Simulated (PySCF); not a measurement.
thioethanol (C₂H₆S), singlet, at a GFN2-xTB geometry. Base run: CAMB3LYP/STO-3G in PySCF.

The PySCF input:
```python
from pyscf import gto, scf, dft

mol = gto.Mole()
mol.atom = '''
    C     1.520616    0.691102   -0.005370
    C     0.011604    0.831165    0.003177
    S    -0.761806   -0.837889    0.000775
    H    -2.020391   -0.404145    0.009138
    H    -0.330410    1.349655    0.898847
    H    -0.339868    1.356605   -0.884748
    H     1.984528    1.675249   -0.003995
    H     1.855539    0.144186    0.873179
    H     1.846181    0.151063   -0.891656
'''
mol.basis = 'sto-3g'
mol.charge = 0
mol.spin = 0
mol.verbose = 5
mol.build()

mf = dft.RKS(mol)
mf.xc = 'camb3lyp'
mf.kernel()
mf.analyze()
```

Each row names what was changed in the base input (with any setting that the change needs).

```tsv
change	ΔE vs base (kcal/mol)	<S^2>	SCF cycles
base	0.000	0.000	8
charge = 2; multiplicity = 1	573.6	0.000	11
charge = -1; multiplicity = 2	232.4	0.753	11
charge = 1; multiplicity = 4	379.9	3.754	13
charge = 0; multiplicity = 5	424.0	6.001	12
charge = 1; multiplicity = 2	159.4	0.752	10
reference = unrestricted	0.000	0.000	9
charge = 0; multiplicity = 3	169.4	2.004	12
charge = 1; multiplicity = 2; reference = restricted open-shell	159.7	0.750	8
charge = 1; multiplicity = 4; reference = restricted open-shell	[?]	3.750	11
charge = -1; multiplicity = 2; reference = restricted open-shell	[?]	0.750	10
```

Fill in the missing entries.


- charge = 1; multiplicity = 4; reference = restricted open-shell, ΔE vs base (kcal/mol): 380.6
- charge = -1; multiplicity = 2; reference = restricted open-shell, ΔE vs base (kcal/mol): 232.8

Open shells are given as the SCF converged; they aren't shown to be the lowest states, and a large step between rows can be another state.

All states are at the same geometry, so the differences are vertical. Another spin state of an ion may lie lower. Anions depend strongly on diffuse functions, and one that lies above the neutral species isn't bound at this level. A row whose <S^2> is well above S(S+1) is a mixture of spin states.
